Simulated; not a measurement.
Molecule: tris(ethenyl)-fluorosilane, C6H9FSi, net charge 0, singlet state. 
Geometry from a B3LYP-D3(BJ)/def2-TZVP optimisation:
```xyz
17

C     -0.4004     2.0901     1.4508
C     -0.7606     1.5742     0.2769
Si     0.0761     0.1098    -0.4985
F      0.3143     0.4534    -2.0585
C      1.7382    -0.2005     0.2675
C      1.9911    -1.2196     1.0869
C     -0.9974    -1.4022    -0.4149
C     -2.0402    -1.5188     0.4054
H     -0.9150     2.9351     1.8963
H      0.4310     1.6857     2.0186
H     -1.6032     2.0242    -0.2443
H      2.5450     0.4975     0.0529
H      2.9652    -1.3727     1.5399
H      1.2286    -1.9488     1.3399
H     -0.7515    -2.2472    -1.0550
H     -2.6441    -2.4191     0.4528
H     -2.3356    -0.7120     1.0680
```


Quantity: enthalpy of formation at 298 K (from the atomisation energy, B3LYP-D3(BJ)/def2-TZVP harmonic zero-point and thermal terms from the program, and the atoms' enthalpies of formation in the G2/97 table, which holds older values for B and Si; no spin-orbit terms, and no core term in the frozen-core levels), in kJ/mol. Correlated levels leave the core frozen unless marked. Open shells are spin-unrestricted. Spin-orbit coupling is left out. Non-relativistic unless marked X2C. The coupled-cluster limit lacks core correlation, which all-electron functionals hold. CBS marks a two-point X^-3 extrapolation of the correlation energy; Hartree-Fock from the larger set. [CCSD(T)-MP2]/basis is that difference in the basis named.

```json
[
 {"level": "HF/STO-3G", "program": "unnamed code", "enthalpy of formation at 298 K (kJ/mol)": "774.6"},
 {"level": "HF/aug-cc-pV(D+d)Z", "program": "unnamed code", "enthalpy of formation at 298 K (kJ/mol)": "1715.4"}
]
```

Question: Estimate the value at RI-MP2/CBS(aug-cc-pV(T+d)Z,aug-cc-pV(Q+d)Z)+[CCSD(T)-MP2]/aug-cc-pV(T+d)Z as computed with an electronic-structure code.

Answer: -205.3 kJ/mol
